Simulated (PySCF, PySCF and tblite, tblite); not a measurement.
# C4H10O: conformers and averaged spectra, part 2 of 4

PySCF and tblite. Atoms count from 0. The steps go on from the part before.

## 9. Shieldings, conformer 1: PBE0/pcSseg-1

What the job is given:

```
{"job": {"xc": "PBE0", "basis": "pcSseg-1", "kind": "nmr", "pop": true}, "charge": 0, "multiplicity": 1}
C     -2.092468     0.196280    -0.489049
C     -0.577538     0.126914    -0.627780
C      0.044233    -0.680781     0.515563
O      1.426398    -0.918794     0.373863
C      2.239475     0.210553     0.566510
H     -2.522895     0.766855    -1.308274
H     -2.523886    -0.801972    -0.500310
H     -2.367964     0.677576     0.446980
H     -0.168643     1.139403    -0.629277
H     -0.309391    -0.348037    -1.573530
H     -0.407277    -1.676435     0.545645
H     -0.154716    -0.177114     1.475036
H      2.008789     0.706967     1.517653
H      2.135456     0.937751    -0.246435
H      3.266013    -0.151176     0.588790
```

What it wrote:

```text
coarse grid: 11632 points
cycle   1  E = -233.2390998299  dE =  3.507e-01  |g| = 5.574e-01  |ddm| = 3.103e+00
cycle   2  E = -233.1917705487  dE =  4.733e-02  |g| = 7.656e-01  |ddm| = 1.172e+00
cycle   3  E = -233.3020353073  dE = -1.103e-01  |g| = 7.955e-02  |ddm| = 7.446e-01
cycle   4  E = -233.3030603486  dE = -1.025e-03  |g| = 3.134e-02  |ddm| = 6.763e-02
cycle   5  E = -233.3032870891  dE = -2.267e-04  |g| = 4.143e-03  |ddm| = 2.622e-02
cycle   6  E = -233.3032905021  dE = -3.413e-06  |g| = 1.105e-03  |ddm| = 3.610e-03
final grid: 109760 points
cycle   7  E = -233.3452389445  dE = -2.663e-05  |g| = 1.148e-02  |ddm| = 2.185e-02
cycle   8  E = -233.3452153981  dE =  2.355e-05  |g| = 1.618e-02  |ddm| = 1.768e-02
cycle   9  E = -233.3452655401  dE = -5.014e-05  |g| = 1.370e-03  |ddm| = 1.084e-02
cycle  10  E = -233.3452659398  dE = -3.997e-07  |g| = 1.260e-04  |ddm| = 1.289e-03
cycle  11  E = -233.3452659429  dE = -3.126e-09  |g| = 4.076e-05  |ddm| = 1.405e-04
cycle  12  E = -233.3452659433  dE = -3.422e-10  |g| = 1.554e-05  |ddm| = 4.110e-05
converged SCF energy = -233.3452659433

GIAO shielding tensors (ppm)
atom      isotropic    diamagn.    paramagn.     s11        s22        s33       span
  0 C      175.476     246.780     -71.304    167.766    170.368    188.293     20.527
  1 C      162.984     250.023     -87.038    145.645    168.212    175.096     29.451
  2 C      107.973     246.121    -138.148     73.458     90.911    159.550     86.092
  3 O      308.576     394.462     -85.886    261.159    311.386    353.182     92.022
  4 C      127.686     245.401    -117.716     91.637    109.264    182.157     90.520
  5 H       30.494      28.517       1.978     25.992     27.838     37.652     11.660
  6 H       30.978      29.504       1.474     26.698     28.960     37.275     10.577
  7 H       31.084      29.915       1.169     26.683     29.188     37.381     10.698
  8 H       29.817      32.866      -3.049     24.687     30.552     34.213      9.526
  9 H       30.438      31.943      -1.504     25.900     29.744     35.671      9.771
 10 H       27.847      31.047      -3.200     22.918     28.935     31.688      8.770
 11 H       28.531      32.016      -3.485     24.030     29.922     31.641      7.612
 12 H       28.809      29.705      -0.896     25.512     26.428     34.486      8.975
 13 H       28.061      30.573      -2.512     23.852     26.731     33.601      9.749
 14 H       27.882      28.291      -0.409     24.018     25.595     34.033     10.014
```

It took 7.4 s on 1 thread of Intel Xeon 6975P-C, shared host; peak memory 0.71 GiB.

In short: HOMO -7.19 eV, LUMO 1.54 eV; dipole 1.39 D.

## 10. Single-point energy, conformer 1: PBE0/def2-TZVP

Changed since step 9:

```diff
@@ -1,2 +1,2 @@
-{"job": {"xc": "PBE0", "basis": "pcSseg-1", "kind": "nmr", "pop": true}, "charge": 0, "multiplicity": 1}
+{"job": {"xc": "PBE0", "basis": "def2-TZVP", "kind": "sp"}, "charge": 0, "multiplicity": 1}
 C     -2.092468     0.196280    -0.489049
```

What it wrote:

```text
coarse grid: 11632 points
cycle   1  E = -233.4013359397  dE =  3.388e-01  |g| = 5.784e-01  |ddm| = 2.515e+00
cycle   2  E = -233.3387467643  dE =  6.259e-02  |g| = 8.306e-01  |ddm| = 1.553e+00
cycle   3  E = -233.4685082427  dE = -1.298e-01  |g| = 9.131e-02  |ddm| = 1.107e+00
cycle   4  E = -233.4698350601  dE = -1.327e-03  |g| = 3.711e-02  |ddm| = 7.204e-02
cycle   5  E = -233.4701468285  dE = -3.118e-04  |g| = 5.036e-03  |ddm| = 2.736e-02
cycle   6  E = -233.4701519229  dE = -5.094e-06  |g| = 1.242e-03  |ddm| = 4.237e-03
final grid: 109760 points
cycle   7  E = -233.4617332372  dE = -6.585e-05  |g| = 1.146e-02  |ddm| = 5.631e-02
cycle   8  E = -233.4617099311  dE =  2.331e-05  |g| = 1.607e-02  |ddm| = 1.589e-02
cycle   9  E = -233.4617588722  dE = -4.894e-05  |g| = 1.607e-03  |ddm| = 1.013e-02
cycle  10  E = -233.4617593869  dE = -5.146e-07  |g| = 2.417e-04  |ddm| = 1.794e-03
cycle  11  E = -233.4617593998  dE = -1.296e-08  |g| = 5.987e-05  |ddm| = 2.841e-04
cycle  12  E = -233.4617594006  dE = -7.702e-10  |g| = 2.001e-05  |ddm| = 5.438e-05
converged SCF energy = -233.4617594006
```

Wall time 6 s (1 thread of Intel Xeon 6975P-C, shared host); peak memory 0.89 GiB.

This run: HOMO -7.24 eV, LUMO 1.26 eV; dipole 1.28 D.

## 11. Shieldings, conformer 2: PBE0/pcSseg-1

What the job is given:

```
{"job": {"xc": "PBE0", "basis": "pcSseg-1", "kind": "nmr", "pop": false}, "charge": 0, "multiplicity": 1}
C     -2.015114     0.294203    -0.061041
C     -1.065455    -0.815347    -0.494196
C      0.370820    -0.315471    -0.605577
O      0.836819     0.033583     0.678804
C      2.148977     0.522781     0.673467
H     -1.681384     0.712700     0.884269
H     -2.038515     1.088703    -0.803988
H     -3.023386    -0.093247     0.062980
H     -1.370396    -1.216791    -1.462482
H     -1.089346    -1.623247     0.238178
H      0.418356     0.560350    -1.273285
H      1.014469    -1.101624    -1.034186
H      2.401818     0.753953     1.706323
H      2.235309     1.432297     0.064149
H      2.852615    -0.224854     0.283852
```

What it wrote:

```text
coarse grid: 11632 points
cycle   1  E = -233.2395769107  dE =  3.600e-01  |g| = 5.678e-01  |ddm| = 3.095e+00
cycle   2  E = -233.1773317305  dE =  6.225e-02  |g| = 8.161e-01  |ddm| = 1.197e+00
cycle   3  E = -233.3054946786  dE = -1.282e-01  |g| = 7.499e-02  |ddm| = 7.692e-01
cycle   4  E = -233.3063803404  dE = -8.857e-04  |g| = 3.095e-02  |ddm| = 6.271e-02
cycle   5  E = -233.3065989775  dE = -2.186e-04  |g| = 4.323e-03  |ddm| = 2.463e-02
cycle   6  E = -233.3066027521  dE = -3.775e-06  |g| = 1.085e-03  |ddm| = 3.626e-03
final grid: 109760 points
cycle   7  E = -233.3479475125  dE = -2.793e-05  |g| = 1.134e-02  |ddm| = 2.308e-02
cycle   8  E = -233.3479285150  dE =  1.900e-05  |g| = 1.536e-02  |ddm| = 1.629e-02
cycle   9  E = -233.3479734526  dE = -4.494e-05  |g| = 1.376e-03  |ddm| = 9.640e-03
cycle  10  E = -233.3479738558  dE = -4.033e-07  |g| = 1.057e-04  |ddm| = 1.230e-03
cycle  11  E = -233.3479738578  dE = -1.943e-09  |g| = 5.144e-05  |ddm| = 1.305e-04
cycle  12  E = -233.3479738583  dE = -5.767e-10  |g| = 1.321e-05  |ddm| = 4.437e-05
converged SCF energy = -233.3479738583

GIAO shielding tensors (ppm)
atom      isotropic    diamagn.    paramagn.     s11        s22        s33       span
  0 C      172.971     247.233     -74.262    157.307    174.618    186.988     29.681
  1 C      158.730     247.354     -88.624    149.921    156.567    169.702     19.781
  2 C      108.607     246.969    -138.362     80.091     95.197    150.532     70.441
  3 O      309.874     398.670     -88.796    283.331    303.171    343.119     59.788
  4 C      125.382     243.385    -118.003     94.350     98.168    183.627     89.277
  5 H       30.180      30.795      -0.615     25.111     30.232     35.196     10.085
  6 H       31.077      30.142       0.935     27.245     28.756     37.230      9.986
  7 H       30.715      28.533       2.182     26.176     28.062     37.907     11.732
  8 H       30.361      30.233       0.128     25.585     28.849     36.648     11.062
  9 H       29.998      30.997      -0.999     26.009     28.643     35.343      9.335
 10 H       28.618      32.287      -3.669     25.199     28.232     32.423      7.224
 11 H       28.130      31.384      -3.254     24.372     27.843     32.174      7.802
 12 H       27.773      28.641      -0.868     23.813     25.316     34.189     10.376
 13 H       28.422      29.288      -0.866     24.590     26.285     34.391      9.801
 14 H       28.372      28.735      -0.363     24.634     26.035     34.446      9.812
```

Wall time 6.5 s (1 thread of Intel Xeon 6975P-C, shared host); peak memory 0.71 GiB.

Key values: HOMO -7.29 eV, LUMO 1.60 eV; dipole 1.21 D.

## 12. Single-point energy, conformer 2: PBE0/def2-TZVP

Changed since step 11:

```diff
@@ -1,2 +1,2 @@
-{"job": {"xc": "PBE0", "basis": "pcSseg-1", "kind": "nmr", "pop": false}, "charge": 0, "multiplicity": 1}
+{"job": {"xc": "PBE0", "basis": "def2-TZVP", "kind": "sp"}, "charge": 0, "multiplicity": 1}
 C     -2.015114     0.294203    -0.061041
```

What it wrote:

```text
coarse grid: 11632 points
cycle   1  E = -233.4019015741  dE =  3.486e-01  |g| = 5.900e-01  |ddm| = 2.494e+00
cycle   2  E = -233.3208106805  dE =  8.109e-02  |g| = 8.875e-01  |ddm| = 1.439e+00
cycle   3  E = -233.4723426920  dE = -1.515e-01  |g| = 8.637e-02  |ddm| = 1.012e+00
cycle   4  E = -233.4735042734  dE = -1.162e-03  |g| = 3.701e-02  |ddm| = 6.908e-02
cycle   5  E = -233.4738089774  dE = -3.047e-04  |g| = 5.207e-03  |ddm| = 2.645e-02
cycle   6  E = -233.4738145926  dE = -5.615e-06  |g| = 1.306e-03  |ddm| = 4.327e-03
final grid: 109760 points
cycle   7  E = -233.4641180852  dE = -6.667e-05  |g| = 1.103e-02  |ddm| = 5.826e-02
cycle   8  E = -233.4640998986  dE =  1.819e-05  |g| = 1.492e-02  |ddm| = 1.473e-02
cycle   9  E = -233.4641420723  dE = -4.217e-05  |g| = 1.524e-03  |ddm| = 9.043e-03
cycle  10  E = -233.4641425333  dE = -4.610e-07  |g| = 2.319e-04  |ddm| = 1.499e-03
cycle  11  E = -233.4641425448  dE = -1.152e-08  |g| = 7.008e-05  |ddm| = 2.617e-04
cycle  12  E = -233.4641425459  dE = -1.067e-09  |g| = 1.888e-05  |ddm| = 5.900e-05
cycle  13  E = -233.4641425460  dE = -7.822e-11  |g| = 2.933e-06  |ddm| = 1.443e-05
converged SCF energy = -233.4641425460
```

Wall time 6.5 s (1 thread of Intel Xeon 6975P-C, shared host); peak memory 0.91 GiB.

Key values: HOMO -7.34 eV, LUMO 1.31 eV; dipole 1.06 D.

## 13. Shieldings, conformer 3: PBE0/pcSseg-1

What the job is given:

```
{"job": {"xc": "PBE0", "basis": "pcSseg-1", "kind": "nmr", "pop": false}, "charge": 0, "multiplicity": 1}
C     -1.592545    -0.905512     0.402507
C     -0.888636     0.440240     0.523006
C     -0.071974     0.758663    -0.734188
O      0.930926    -0.186715    -1.030749
C      2.049683    -0.141611    -0.183277
H     -2.320800    -0.881370    -0.404801
H     -0.867140    -1.685104     0.183017
H     -2.107357    -1.154751     1.327458
H     -0.231904     0.435977     1.395251
H     -1.620213     1.238264     0.662967
H      0.374237     1.761519    -0.640456
H     -0.729636     0.748407    -1.607684
H      1.811473    -0.458391     0.838276
H      2.479140     0.867870    -0.148059
H      2.780331    -0.829497    -0.605179
```

What it wrote:

```text
coarse grid: 11632 points
cycle   1  E = -233.2390596546  dE =  3.544e-01  |g| = 5.630e-01  |ddm| = 3.096e+00
cycle   2  E = -233.1838404563  dE =  5.522e-02  |g| = 7.923e-01  |ddm| = 1.179e+00
cycle   3  E = -233.3036603955  dE = -1.198e-01  |g| = 7.801e-02  |ddm| = 7.611e-01
cycle   4  E = -233.3046228013  dE = -9.624e-04  |g| = 3.176e-02  |ddm| = 6.674e-02
cycle   5  E = -233.3048524420  dE = -2.296e-04  |g| = 4.799e-03  |ddm| = 2.625e-02
cycle   6  E = -233.3048571548  dE = -4.713e-06  |g| = 9.030e-04  |ddm| = 4.022e-03
final grid: 109760 points
cycle   7  E = -233.3460593538  dE = -2.973e-05  |g| = 1.120e-02  |ddm| = 2.184e-02
cycle   8  E = -233.3460387490  dE =  2.060e-05  |g| = 1.549e-02  |ddm| = 1.647e-02
cycle   9  E = -233.3460845953  dE = -4.585e-05  |g| = 1.350e-03  |ddm| = 9.932e-03
cycle  10  E = -233.3460849820  dE = -3.867e-07  |g| = 1.206e-04  |ddm| = 1.251e-03
cycle  11  E = -233.3460849848  dE = -2.815e-09  |g| = 4.007e-05  |ddm| = 1.267e-04
cycle  12  E = -233.3460849851  dE = -3.240e-10  |g| = 1.546e-05  |ddm| = 4.023e-05
converged SCF energy = -233.3460849851

GIAO shielding tensors (ppm)
atom      isotropic    diamagn.    paramagn.     s11        s22        s33       span
  0 C      174.780     247.275     -72.496    159.981    176.871    187.487     27.505
  1 C      164.186     249.480     -85.294    148.996    167.101    176.462     27.466
  2 C      110.423     244.966    -134.543     81.585     97.843    151.840     70.255
  3 O      325.547     395.558     -70.012    304.802    316.763    355.075     50.273
  4 C      129.420     245.160    -115.740     92.289    112.722    183.250     90.961
  5 H       31.067      29.842       1.225     27.091     28.399     37.710     10.619
  6 H       30.272      30.768      -0.496     25.147     30.366     35.302     10.155
  7 H       30.754      29.066       1.688     26.162     28.142     37.957     11.795
  8 H       29.782      32.361      -2.578     25.736     29.366     34.244      8.508
  9 H       30.756      31.079      -0.323     25.815     29.141     37.313     11.498
 10 H       28.243      30.908      -2.665     23.356     28.532     32.841      9.485
 11 H       27.921      30.656      -2.735     23.149     27.573     33.042      9.892
 12 H       28.146      30.815      -2.669     23.656     26.943     33.838     10.182
 13 H       28.889      29.302      -0.413     25.221     26.443     35.003      9.782
 14 H       27.946      28.668      -0.722     24.051     25.503     34.283     10.232
```

Run time: 6.6 s. Hardware: 1 thread of Intel Xeon 6975P-C, shared host; peak memory 0.71 GiB.

In short: HOMO -7.25 eV, LUMO 1.48 eV; dipole 1.34 D.

## 14. Single-point energy, conformer 3: PBE0/def2-TZVP

Changed since step 13:

```diff
@@ -1,2 +1,2 @@
-{"job": {"xc": "PBE0", "basis": "pcSseg-1", "kind": "nmr", "pop": false}, "charge": 0, "multiplicity": 1}
+{"job": {"xc": "PBE0", "basis": "def2-TZVP", "kind": "sp"}, "charge": 0, "multiplicity": 1}
 C     -1.592545    -0.905512     0.402507
```

What it wrote:

```text
coarse grid: 11632 points
cycle   1  E = -233.4005722234  dE =  3.433e-01  |g| = 5.858e-01  |ddm| = 2.510e+00
cycle   2  E = -233.3278886073  dE =  7.268e-02  |g| = 8.620e-01  |ddm| = 1.365e+00
cycle   3  E = -233.4698146037  dE = -1.419e-01  |g| = 8.867e-02  |ddm| = 9.584e-01
cycle   4  E = -233.4710403670  dE = -1.226e-03  |g| = 3.735e-02  |ddm| = 6.940e-02
cycle   5  E = -233.4713498762  dE = -3.095e-04  |g| = 6.100e-03  |ddm| = 2.774e-02
cycle   6  E = -233.4713576803  dE = -7.804e-06  |g| = 1.096e-03  |ddm| = 5.526e-03
final grid: 109760 points
cycle   7  E = -233.4618164013  dE = -7.112e-05  |g| = 1.103e-02  |ddm| = 6.519e-02
cycle   8  E = -233.4617968792  dE =  1.952e-05  |g| = 1.510e-02  |ddm| = 1.505e-02
cycle   9  E = -233.4618404343  dE = -4.356e-05  |g| = 1.517e-03  |ddm| = 8.730e-03
cycle  10  E = -233.4618408846  dE = -4.503e-07  |g| = 2.566e-04  |ddm| = 1.486e-03
cycle  11  E = -233.4618408989  dE = -1.428e-08  |g| = 5.864e-05  |ddm| = 2.959e-04
cycle  12  E = -233.4618408996  dE = -7.070e-10  |g| = 2.037e-05  |ddm| = 5.399e-05
converged SCF energy = -233.4618408996
```

Run time: 6.3 s. Hardware: 1 thread of Intel Xeon 6975P-C, shared host; peak memory 0.91 GiB.

In short: HOMO -7.29 eV, LUMO 1.23 eV; dipole 1.24 D.

## 15. Shieldings, conformer 4: PBE0/pcSseg-1

What the job is given:

```
{"job": {"xc": "PBE0", "basis": "pcSseg-1", "kind": "nmr", "pop": false}, "charge": 0, "multiplicity": 1}
C     -2.302257    -0.096659    -0.114064
C     -0.994773    -0.627446     0.457943
C      0.203545     0.170292    -0.042849
O      1.378038    -0.369059     0.521037
C      2.541002     0.302428     0.118991
H     -2.452069     0.941947     0.172845
H     -2.296465    -0.154228    -1.200406
H     -3.140929    -0.680153     0.256711
H     -0.856245    -1.672026     0.176070
H     -1.012004    -0.577635     1.547484
H      0.101303     1.230106     0.243261
H      0.258543     0.123882    -1.143075
H      2.675516     0.253004    -0.969640
H      3.375196    -0.194775     0.609882
H      2.517184     1.358311     0.419241
```

What it wrote:

```text
coarse grid: 11632 points
cycle   1  E = -233.2412070881  dE =  3.553e-01  |g| = 5.608e-01  |ddm| = 3.094e+00
cycle   2  E = -233.1874932493  dE =  5.371e-02  |g| = 7.874e-01  |ddm| = 1.197e+00
cycle   3  E = -233.3051267381  dE = -1.176e-01  |g| = 7.771e-02  |ddm| = 7.570e-01
cycle   4  E = -233.3061067561  dE = -9.800e-04  |g| = 3.054e-02  |ddm| = 6.368e-02
cycle   5  E = -233.3063225109  dE = -2.158e-04  |g| = 3.986e-03  |ddm| = 2.457e-02
cycle   6  E = -233.3063256401  dE = -3.129e-06  |g| = 1.196e-03  |ddm| = 3.375e-03
final grid: 109760 points
cycle   7  E = -233.3473901776  dE = -2.618e-05  |g| = 1.126e-02  |ddm| = 2.130e-02
cycle   8  E = -233.3473697107  dE =  2.047e-05  |g| = 1.553e-02  |ddm| = 1.653e-02
cycle   9  E = -233.3474155557  dE = -4.585e-05  |g| = 1.367e-03  |ddm| = 1.005e-02
cycle  10  E = -233.3474159568  dE = -4.011e-07  |g| = 1.044e-04  |ddm| = 1.258e-03
cycle  11  E = -233.3474159589  dE = -2.067e-09  |g| = 4.676e-05  |ddm| = 1.285e-04
cycle  12  E = -233.3474159594  dE = -4.821e-10  |g| = 1.441e-05  |ddm| = 4.394e-05
converged SCF energy = -233.3474159594

GIAO shielding tensors (ppm)
atom      isotropic    diamagn.    paramagn.     s11        s22        s33       span
  0 C      175.248     246.995     -71.747    168.224    169.177    188.344     20.120
  1 C      159.143     246.908     -87.765    144.171    162.351    170.908     26.736
  2 C      106.505     247.812    -141.307     69.561     89.669    160.284     90.724
  3 O      306.854     396.749     -89.895    280.340    308.875    331.346     51.006
  4 C      125.430     243.740    -118.310     94.972     97.768    183.550     88.578
  5 H       30.950      29.763       1.187     26.707     29.060     37.083     10.375
  6 H       30.950      29.841       1.109     26.707     29.058     37.083     10.376
  7 H       30.517      27.922       2.594     26.089     27.829     37.632     11.543
  8 H       30.044      31.350      -1.305     25.626     29.562     34.945      9.319
  9 H       30.044      31.272      -1.228     25.624     29.562     34.946      9.321
 10 H       28.463      32.786      -4.323     25.110     28.857     31.422      6.311
 11 H       28.460      32.850      -4.390     25.106     28.854     31.420      6.314
 12 H       28.388      29.185      -0.797     24.780     26.117     34.268      9.487
 13 H       27.805      28.127      -0.322     23.875     25.363     34.177     10.302
 14 H       28.388      29.111      -0.723     24.778     26.120     34.266      9.489
```

Run time: 6.5 s. Hardware: 1 thread of Intel Xeon 6975P-C, shared host; peak memory 0.71 GiB.

This run: HOMO -7.27 eV, LUMO 1.58 eV; dipole 1.19 D.

## 16. Single-point energy, conformer 4: PBE0/def2-TZVP

Changed since step 15:

```diff
@@ -1,2 +1,2 @@
-{"job": {"xc": "PBE0", "basis": "pcSseg-1", "kind": "nmr", "pop": false}, "charge": 0, "multiplicity": 1}
+{"job": {"xc": "PBE0", "basis": "def2-TZVP", "kind": "sp"}, "charge": 0, "multiplicity": 1}
 C     -2.302257    -0.096659    -0.114064
```

What it wrote:

```text
coarse grid: 11632 points
cycle   1  E = -233.4041628003  dE =  3.432e-01  |g| = 5.816e-01  |ddm| = 2.496e+00
cycle   2  E = -233.3336549536  dE =  7.051e-02  |g| = 8.552e-01  |ddm| = 1.668e+00
cycle   3  E = -233.4722355266  dE = -1.386e-01  |g| = 9.025e-02  |ddm| = 1.189e+00
cycle   4  E = -233.4735414811  dE = -1.306e-03  |g| = 3.657e-02  |ddm| = 7.213e-02
cycle   5  E = -233.4738444151  dE = -3.029e-04  |g| = 4.704e-03  |ddm| = 2.686e-02
cycle   6  E = -233.4738487961  dE = -4.381e-06  |g| = 1.396e-03  |ddm| = 3.618e-03
final grid: 109760 points
cycle   7  E = -233.4641463211  dE = -6.414e-05  |g| = 1.088e-02  |ddm| = 5.346e-02
cycle   8  E = -233.4641271395  dE =  1.918e-05  |g| = 1.496e-02  |ddm| = 1.560e-02
cycle   9  E = -233.4641694007  dE = -4.226e-05  |g| = 1.568e-03  |ddm| = 1.022e-02
cycle  10  E = -233.4641698951  dE = -4.944e-07  |g| = 2.110e-04  |ddm| = 1.835e-03
cycle  11  E = -233.4641699049  dE = -9.746e-09  |g| = 6.439e-05  |ddm| = 2.211e-04
cycle  12  E = -233.4641699058  dE = -9.393e-10  |g| = 1.923e-05  |ddm| = 5.477e-05
converged SCF energy = -233.4641699058
```

It took 5.8 s on 1 thread of Intel Xeon 6975P-C, shared host; peak memory 0.91 GiB.

In short: HOMO -7.34 eV, LUMO 1.27 eV; dipole 1.03 D.

[end of part 2 of 4]
